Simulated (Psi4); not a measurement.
# UB3LYP/6-31G(d) (Cartesian functions) run of C3H3N+ (SMILES [CH2+][CH]C#N)

Aim: the energy change on altering one bond length of C3H3N+ at UB3LYP/6-31G* (Cartesian functions), from 2 runs. 

Program for the calculation: Psi4 1.11.

### 1 The system as given

The species is C3H3N+ (7 atoms), typed as a doublet with charge +1. As SMILES, `[CH2+][CH]C#N`. The shape is that of a GFN2-xTB optimisation.

Bond lengths: C1–C2 1.324 Å, C2–C3 1.414 Å, C3–N4 1.140 Å, C1–H5 1.092 Å, C1–H6 1.091 Å, C2–H7 1.098 Å. Angles: C1–C2–C3 125.3°, C2–C3–N4 173.1°, C1–C2–H7 123.9°, C3–C2–H7 110.8°, C2–C1–H5 122.2°, C2–C1–H6 124.7°, H5–C1–H6 113.0°.

### 2 Energy and gradient at UB3LYP/6-31G(d) (Cartesian functions)

File c3h3n.xyz:

```xyz
7
C3H3N
C     -0.506250     0.917780    -0.035880
C      0.457630     0.011940    -0.095720
C      0.284180    -1.380130     0.083390
N      0.128440    -2.474560     0.362180
H     -0.399980     1.910650    -0.477810
H     -1.478480     0.760950     0.432980
H      1.514460     0.253370    -0.269140
```

File calc.py:

```python
import psi4

psi4.set_memory('1600 MB')
psi4.set_num_threads(1)
psi4.core.set_output_file('output.dat', False)

with open('c3h3n.xyz') as f:
    atoms = ''.join(f.readlines()[2:])
m = psi4.geometry('1 2\n' + atoms + 'symmetry c1\nno_reorient\nno_com')

options = {'basis': '6-31G*', 'reference': 'uks', 'puream': False, 'e_convergence': 1e-09, 'd_convergence': 1e-08, 'scf_type': 'pk', 'dft_radial_points': 99, 'dft_spherical_points': 590, 'maxiter': 200}
psi4.set_options(options)

e, wfn = psi4.gradient('B3LYP', return_wfn=True)
psi4.oeprop(wfn, 'MAYER_INDICES', 'QUADRUPOLE', 'MULLIKEN_CHARGES')
print('gradient / Eh bohr^-1')
print(e.np.round(6))
print(f'energy = {wfn.energy():.10f} Eh')
```

Command:

```
python calc.py
```

output.dat:

```text
gradient() will perform analytic gradient computation.

   => Loading Basis Set <=

    Name: 6-31G*
    Role: ORBITAL
    Keyword: BASIS

         ---------------------------------------------------------
                                   SCF
                              UKS Reference
                        1 Threads,   1525 MiB Core
         ---------------------------------------------------------

  ==> Geometry <==

    Molecular point group: c1
    Full point group: C1

    Geometry (in Angstrom), charge = 1, multiplicity = 2:

[... 141 lines left out ...]
                        Total Energy        Delta E     RMS |[F,P]|
[... 4 lines left out ...]
   @UKS iter   3:  -170.38593163832428   -9.73647e-01   4.34623e-03 ADIIS/DIIS
[... 3 lines left out ...]
   @UKS iter   7:  -170.43663660392755   -2.28780e-04   6.21071e-05 DIIS
[... 3 lines left out ...]
   @UKS iter  11:  -170.43667799069681   -3.52439e-07   2.24349e-06 DIIS
[... 3 lines left out ...]
   @UKS iter  15:  -170.43667804407011   -5.47971e-11   4.98041e-08 DIIS
[... 11 lines left out ...]
   @Spin Contamination Metric:   1.282038813E-02
[... 3 lines left out ...]
   @S   Observed:                5.000000000E-01
[... 49 lines left out ...]
    One-Electron Energy =                -400.7905918403075702
[... 3 lines left out ...]
    VV10 Nonlocal Energy =                  0.0000000000000000
[... 26 lines left out ...]
 Dipole Z            :         -3.8366756            3.6510076           -0.1856681
[... 125 lines left out ...]
 Dipole Z            :         -3.8366756            3.6510076           -0.1856681
[... 64 lines left out ...]
    3     0.00094239349763    -0.00265852523745
    4     0.00041573213101     0.00624902869140
    5    -0.00344414719365     0.00149424818250
    6     0.00000000000000     0.00459720250904
    7     0.00459720250904     0.00000000000000

  Beta Contribution:
  Irrep: 1 Size: 7 x 7

                 1                   2                   3                   4                   5

    1     0.00000000000000     0.54401668255993     0.05950031899839     0.03343655701641     0.43979722055259
    2     0.54401668255993     0.00000000000000     0.70495667322892     0.09718402560308    -0.00030600791889
    3     0.05950031899839     0.70495667322892     0.00000000000000     1.08032762666460     0.00452976911676
    4     0.03343655701641     0.09718402560308     1.08032762666460     0.00000000000000     0.00368771728862
    5     0.43979722055259    -0.00030600791889     0.00452976911676     0.00368771728862     0.00000000000000
    6     0.44117849785610    -0.00217140796128     0.00162393610018     0.00255666335098    -0.00413198301674
    7    -0.00061677536417     0.42269414425451    -0.00174702847291     0.00822441392737     0.00092309548817

                 6                   7

    1     0.44117849785610    -0.00061677536417
    2    -0.00217140796128     0.42269414425451
    3     0.00162393610018    -0.00174702847291
    4     0.00255666335098     0.00822441392737
    5    -0.00413198301674     0.00092309548817
    6     0.00000000000000     0.00340944219925
    7     0.00340944219925     0.00000000000000

  Atomic Valences:

 #  #
 Irrep: 1
      1:    3.364386734852053
      2:    3.627003462984302
      3:    3.660736659342277
      4:    2.539755803513154
      5:    0.878813489176030
      6:    0.876504360392395
      7:    0.863391294636015
```

The script printed:

```text
gradient / Eh bohr^-1
[[ 6.18470e-02 -5.66270e-02 -8.92000e-04]
 [-6.83480e-02  6.88920e-02  3.23900e-03]
 [-2.75300e-03 -1.05661e-01  1.51990e-02]
 [ 1.14260e-02  9.46680e-02 -1.98800e-02]
 [-6.09500e-03  2.31000e-04 -1.38300e-03]
 [-1.82000e-04  6.42600e-03 -2.70000e-05]
 [ 4.10400e-03 -7.92900e-03  3.74300e-03]]
energy = -170.4366780441 Eh
```

Run time: 25 s. Hardware: 1 thread of AMD EPYC 9R14 (Zen 4), shared host; peak memory 0.91 GiB.

### 3 The distorted shape: the energy at UB3LYP/6-31G(d) (Cartesian functions)

File c3h3n.xyz:

```xyz
7
C3H3N
C     -0.020109     0.996199    -0.270323
C      0.943771     0.090359    -0.330163
C      0.770321    -1.301711    -0.151053
N      0.614581    -2.396141     0.127737
H      0.086161     1.989069    -0.712253
H     -1.478480     0.760950     0.432980
H      2.000601     0.331789    -0.503583
```

File run.py:

```python
import numpy as np
from ase.calculators.psi4 import Psi4
from ase.io import read

a = read('c3h3n.xyz')
calc = Psi4(atoms=a, method='b3lyp', basis='6-31G*', memory='1600MB', num_threads=1, charge=1, multiplicity=2, label='psi4-calc', reference='uks')
calc.psi4.set_options({'puream': False, 'e_convergence': 1e-09, 'd_convergence': 1e-08, 'scf_type': 'pk', 'dft_radial_points': 99, 'dft_spherical_points': 590, 'maxiter': 200})
a.calc = calc

print(f'energy: {a.get_potential_energy():.6f} eV')
```

Command:

```
python run.py
```

psi4-calc.dat:

```text
=> Loading Basis Set <=

    Name: 6-31G*
    Role: ORBITAL
    Keyword: BASIS

         ---------------------------------------------------------
                                   SCF
                              UKS Reference
                        1 Threads,   1525 MiB Core
         ---------------------------------------------------------

  ==> Geometry <==

    Molecular point group: c1
    Full point group: C1

    Geometry (in Angstrom), charge = 1, multiplicity = 2:

       Center              X                  Y                   Z               Mass
    ------------   -----------------  -----------------  -----------------  -----------------
         C           -0.577317823728     1.619080425645    -0.119101784491    12.000000000000
         C            0.386562176272     0.713240425645    -0.178941784491    12.000000000000
         C            0.213112176272    -0.678829574355     0.000168215509    12.000000000000
         N            0.057372176272    -1.773259574355     0.278958215509    14.003074004430
         H           -0.471047823728     2.611950425645    -0.561031784491     1.007825032230
         H           -2.035688823728     1.383831425645     0.584201215509     1.007825032230
         H            1.443392176272     0.954670425645    -0.352361784491     1.007825032230

[... 131 lines left out ...]
                        Total Energy        Delta E     RMS |[F,P]|
[... 3 lines left out ...]
   @UKS iter   2:  -167.30239672065406    2.81421e+00   2.58415e-02 DIIS/ADIIS
[... 2 lines left out ...]
   @UKS iter   5:  -170.35637008220277   -1.38022e-02   7.38111e-04 DIIS/ADIIS
[... 2 lines left out ...]
   @UKS iter   8:  -170.35933023929206   -4.98683e-04   1.15681e-04 DIIS/ADIIS
[... 2 lines left out ...]
   @UKS iter  11:  -170.35946382929967   -7.96239e-06   1.03598e-05 DIIS
[... 2 lines left out ...]
   @UKS iter  14:  -170.35946574806221   -5.28743e-08   7.61906e-07 DIIS
[... 2 lines left out ...]
   @UKS iter  17:  -170.35946575686847   -1.91534e-10   7.96231e-08 DIIS
[... 2 lines left out ...]
   @UKS iter  20:  -170.35946575691821   -2.67164e-12   5.04643e-09 DIIS
[... 10 lines left out ...]
   @S^2 Expected:                7.500000000E-01
[... 2 lines left out ...]
   @S   Observed:                5.000000000E-01
[... 37 lines left out ...]
    Final Occupation by Irrep:
              A
    DOCC [    13 ]
    SOCC [     1 ]
    NA   [    14 ]
    NB   [    13 ]

  @UKS Final Energy:  -170.35946575691821

   => Energetics <=

    Nuclear Repulsion Energy =             89.2822045223546752
    One-Electron Energy =                -398.0613469815152712
    Two-Electron Energy =                 157.6279369221055333
    DFT Exchange-Correlation Energy =     -19.2082602198631385
    Empirical Dispersion Energy =           0.0000000000000000
    VV10 Nonlocal Energy =                  0.0000000000000000
    Total Energy =                       -170.3594657569182118

  UHF NO Occupations:
  HONO-2 :   12  A 1.9995193
  HONO-1 :   13  A 1.9945235
  HONO-0 :   14  A 1.0000000
  LUNO+0 :   15  A 0.0054765
  LUNO+1 :   16  A 0.0004807
  LUNO+2 :   17  A 0.0002319
  LUNO+3 :   18  A 0.0001730

Computation Completed

Properties will be evaluated at   0.000000,   0.000000,   0.000000 [a0]

Properties computed using the SCF density matrix

 Multipole Moments:

 ------------------------------------------------------------------------------------
     Multipole            Electronic (a.u.)      Nuclear  (a.u.)        Total (a.u.)
 ------------------------------------------------------------------------------------

 L = 1.  Multiply by 2.5417464519 to convert [e a0] to [Debye]
 Dipole X            :          0.6628794           -0.9970196           -0.3341402
 Dipole Y            :         -2.4257962            4.6460484            2.2202522
 Dipole Z            :          0.0410438           -0.3094180           -0.2683742
 Magnitude           :                                                    2.2612373

 ------------------------------------------------------------------------------------

	total time  =         22 seconds =       0.37 minutes
```

The script printed:

```text
energy: -4635.717186 eV
```

Wall time 24 s (1 thread of AMD EPYC 9R14 (Zen 4), shared host); peak memory 0.91 GiB.

### 4 Outcome

Level: UB3LYP/6-31G* (Cartesian functions).

| quantity | value |
| --- | --- |
| first shape: total energy | -170.43668 Eh |
| first shape: HOMO energy (highest over α and β) | -15.91 eV |
| first shape: LUMO energy (lowest over α and β) | -13.06 eV |
| first shape: ⟨S²⟩ | 0.763 |
| first shape: largest force on an atom | 5.491 eV/Å |
| distorted shape: total energy | -170.35947 Eh |
| distorted shape: HOMO energy (highest over α and β) | -15.64 eV |
| distorted shape: LUMO energy (lowest over α and β) | -12.87 eV |
| distorted shape: ⟨S²⟩ | 0.763 |
| energy change with the C1–H6 bond stretched from 1.091 to 1.636 Å | 2.101 eV |

In words: With the C1–H6 bond stretched from 1.091 to 1.636 Å the energy rises by 2.10 eV (203 kJ/mol). The first shape isn't relaxed at this level, so the change isn't measured from a minimum. The largest force (first shape) is 5.49 eV/Å: the shape isn't a stationary point for this species at this level. Mulliken charges (first shape) run from -0.26 on N4 to +0.47 on C3; they depend strongly on the basis.
